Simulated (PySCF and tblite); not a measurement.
C₃H₄FN, numbered as in [N:1]#[C:2][CH2:3][CH2:4][F:5].

Conformers came from 90 starts (ETKDG and KDG, MMFF94s, GFN2-xTB); geometries are PBE0-D3(BJ)/def2-SVP. Energies: PBE0-D3(BJ)/def2-TZVP, with GFN2-xTB thermal terms (modes under about 100 cm⁻¹ blended into free rotors). Symmetry numbers and mirror images are counted. Conformers within 4 kcal/mol (GFN2-xTB free energy) were kept, 7 at most. Couplings: B3LYP/pcSseg-1 with pcJ-1 on H, F (gas phase; spin-dipole term only for pairs with B, N, F, Si or P). Couplings are for ¹⁹F, ¹H; a prime marks the second kind of pair between the same two sets of atoms. (PySCF 2.14, tblite 0.8.)

Torsions listed: C2–C3–C4–F5. Of a mirror pair one member is shown.

| conformer | shape | weight % |
| --- | --- | --- |
| 1 | 180° | 58.3 |
| 2 | 62° | 41.7 |

(1) Give the couplings in each conformer and the averages at 298.15 K (pairs that fast motion interchanges averaged).

Computed couplings to fluorine can be off by tens of per cent at such levels.

Results:

(1) 
| coupling | pairs | 1 | 2 | average (Hz) |
| --- | --- | --- | --- | --- |
| ³J(H3,F5) | 2 | 6.7 | 25.9 | 14.7 |
| ²J(H4,F5) | 2 | 52.5 | 52.9 | 52.6 |
| ²J(H3,H3) | 1 | -18.4 | -19.6 | -18.9 |
| ³J(H3,H4) | 2 | 6.0 | 8.2 | 6.9 |
| ³J(H3,H4′) | 2 | 13.9 | 3.5 | 9.6 |
| ²J(H4,H4) | 1 | -10.3 | -10.7 | -10.4 |

Timing: the calculation behind this (9 atoms in its input) needed 63 s of wall time on one thread of Arm Neoverse V2. The host was shared, so the time is rough.
